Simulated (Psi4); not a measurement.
**B3LYP/def2-SVP (sweep point 3) run of C2H4F2 (1,2-difluoroethane)**

What is the vertical ionisation energy of C2H4F2 (1,2-difluoroethane) at B3LYP/def2-SVP (sweep point 3)? 

Program for the calculation: Psi4 1.11.

4 further runs of the same task are left out: 4 set aside as unsound or not needed.

### 1 The molecule

C2H4F2: 8 atoms, total charge 0, spin state singlet. SMILES: `FCCF`. The coordinates come from a PBE0-D4/def2-TZVP relaxation. This is one conformer, not always the lowest.

Bond lengths: F1–C2 1.378 Å, C2–C3 1.498 Å, C3–F4 1.378 Å, C2–H5 1.094 Å, C2–H6 1.095 Å, C3–H7 1.095 Å, C3–H8 1.094 Å. Some angles: F1–C2–C3 110.9°, C2–C3–F4 110.9°, F1–C2–H5 108.2°, F1–C2–H6 108.3°, C3–C2–H5 110.5°, C3–C2–H6 109.4°, C2–C3–H7 109.4°, C2–C3–H8 110.5°, F4–C3–H7 108.3°, F4–C3–H8 108.2°.

### 2 A single-point energy at B3LYP/def2-SVP (sweep point 3)

c2h4f2.dat

```
memory 1600 MB

molecule geom {
  F     -1.312370     0.775570     0.874010
  C     -0.115750     0.716060     0.193200
  C      0.217900    -0.696080    -0.177380
  F     -0.618130    -1.153280    -1.172850
  H     -0.201180     1.337840    -0.702830
  H      0.670250     1.117960     0.841860
  H      1.248900    -0.742470    -0.544780
  H      0.110390    -1.355610     0.688780
  symmetry c1
}

set globals {
  basis                def2-SVP
  reference            rks
  puream               true
  scf_type             pk
  dft_radial_points    35
  dft_spherical_points 110
}

e_tot, wfn = energy('b3lyp', return_wfn=True)
```

Launch:

```bash
$ psi4 -n 1 c2h4f2.dat c2h4f2.out
```

c2h4f2.out, shortened:

```text
[...]
  Running in c1 symmetry.
[...]
  Nuclear repulsion =  128.134632060919017
[...]
  Multiplicity = 1
[...]
  Nalpha       = 17
  Nbeta        = 17
[...]
    Number of basis functions: 76
[...]
   @RKS iter   1:  -277.95077192387811   -2.96156e-01   6.55373e-03 DIIS/ADIIS
[...]
   @RKS iter   7:  -278.07406828815169   -9.08280e-08   5.76482e-07 DIIS
[...]
    Orbital Energies [Eh]
    ---------------------
    Doubly Occupied:
       1A    -24.667891     2A    -24.667821     3A    -10.268724
       4A    -10.268629     5A     -1.180267     6A     -1.168131
       7A     -0.767019     8A     -0.634847     9A     -0.525240
      10A     -0.524407    11A     -0.498008    12A     -0.466352
      13A     -0.461187    14A     -0.394186    15A     -0.349261
      16A     -0.348260    17A     -0.331094
[...]
  @RKS Final Energy:  -278.07406828815169
   => Energetics <=
    Nuclear Repulsion Energy =            128.1346320609190172
    One-Electron Energy =                -638.0595916081772430
    Two-Electron Energy =                 258.7660486820126948
    DFT Exchange-Correlation Energy =     -26.9151574229061090
    Empirical Dispersion Energy =           0.0000000000000000
    VV10 Nonlocal Energy =                  0.0000000000000000
    Total Energy =                       -278.0740682881516932
[...]
 Multipole Moments:
 ------------------------------------------------------------------------------------
     Multipole            Electronic (a.u.)      Nuclear  (a.u.)        Total (a.u.)
 ------------------------------------------------------------------------------------
 L = 1.  Multiply by 2.5417464519 to convert [e a0] to [Debye]
 Dipole X            :         -3.5194573            4.4835203            0.9640630
 Dipole Y            :         -0.6885955            0.8772153            0.1886197
 Dipole Z            :         -0.5448049            0.6940443            0.1492394
 Magnitude           :                                                    0.9936133
[...]
```

It took 6 s on 1 thread of Intel Xeon at 2.70GHz, shared host; peak memory 0.31 GiB.

### 3 The doublet cation at the same level

c2h4f2.in

```
memory 1600 mb

molecule system {
  1 2
  F     -1.312370     0.775570     0.874010
  C     -0.115750     0.716060     0.193200
  C      0.217900    -0.696080    -0.177380
  F     -0.618130    -1.153280    -1.172850
  H     -0.201180     1.337840    -0.702830
  H      0.670250     1.117960     0.841860
  H      1.248900    -0.742470    -0.544780
  H      0.110390    -1.355610     0.688780
  units angstrom
  symmetry c1
}

set {
  basis                def2-SVP
  reference            uks
  puream               true
  scf_type             pk
  dft_radial_points    35
  dft_spherical_points 110
  maxiter              100
}

energy("b3lyp")
```

Launch:

```bash
$ psi4 -i c2h4f2.in -o c2h4f2.out -n 1
```

c2h4f2.out, shortened:

```text
[...]
  Running in c1 symmetry.
[...]
  Nuclear repulsion =  128.134632060919017
[...]
  Multiplicity = 2
[...]
  Nalpha       = 17
  Nbeta        = 16
[...]
    Number of basis functions: 76
[...]
   @UKS iter   1:  -277.57200269657142    8.26134e-02   4.57455e-03 DIIS/ADIIS
[...]
   @UKS iter  12:  -277.63535139306498   -1.80286e-08   4.78915e-07 DIIS
[...]
   @S^2 Observed:                7.526401264E-01
[...]
    Orbital Energies [Eh]
    ---------------------
    Alpha Occupied:
       1A    -25.008977     2A    -25.008906     3A    -10.574662
       4A    -10.574582     5A     -1.503068     6A     -1.491312
       7A     -1.075857     8A     -0.925980     9A     -0.826498
      10A     -0.821704    11A     -0.814036    12A     -0.765946
      13A     -0.760165    14A     -0.724402    15A     -0.657980
      16A     -0.648042    17A     -0.640023
    Alpha Virtual:
      18A     -0.185886    19A     -0.157252    20A     -0.151220
      21A     -0.101624    22A     -0.099172    23A     -0.093671
      24A     -0.052423    25A      0.173115    26A      0.193748
[...]
  @UKS Final Energy:  -277.63535139306498
   => Energetics <=
    Nuclear Repulsion Energy =            128.1346320609190172
    One-Electron Energy =                -627.7699812033163198
    Two-Electron Energy =                 248.5533156736921967
    DFT Exchange-Correlation Energy =     -26.5533179243598383
    Empirical Dispersion Energy =           0.0000000000000000
    VV10 Nonlocal Energy =                  0.0000000000000000
    Total Energy =                       -277.6353513930649797
[...]
 Multipole Moments:
 ------------------------------------------------------------------------------------
     Multipole            Electronic (a.u.)      Nuclear  (a.u.)        Total (a.u.)
 ------------------------------------------------------------------------------------
 L = 1.  Multiply by 2.5417464519 to convert [e a0] to [Debye]
 Dipole X            :         -2.9727894            4.4835203            1.5107308
 Dipole Y            :         -0.5816240            0.8772153            0.2955912
 Dipole Z            :         -0.4601769            0.6940443            0.2338674
 Magnitude           :                                                    1.5570407
[...]
```

Wall time 5.7 s (1 thread of Intel Xeon at 2.70GHz, shared host); peak memory 0.32 GiB.

### 4 Outcome

At B3LYP/def2-SVP (sweep point 3):

| quantity | value |
| --- | --- |
| singlet C2H4F2: total energy | -278.07407 Eh |
| singlet C2H4F2: dipole moment | 2.53 D |
| singlet C2H4F2: HOMO energy | -9.01 eV |
| singlet C2H4F2: LUMO energy | 1.58 eV |
| singlet C2H4F2: HOMO–LUMO gap | 10.59 eV |
| doublet cation: total energy | -277.63535 Eh |
| doublet cation: HOMO energy (highest over α and β) | -17.18 eV |
| doublet cation: LUMO energy (lowest over α and β) | -14.88 eV |
| doublet cation: ⟨S²⟩ | 0.753 |
| vertical ionisation energy (to the doublet cation) | 11.938 eV |

The vertical ionisation energy comes to 11.94 eV (1152 kJ/mol). −ε(HOMO) before ionisation, 9.01 eV, is 2.93 eV below this ionisation energy.
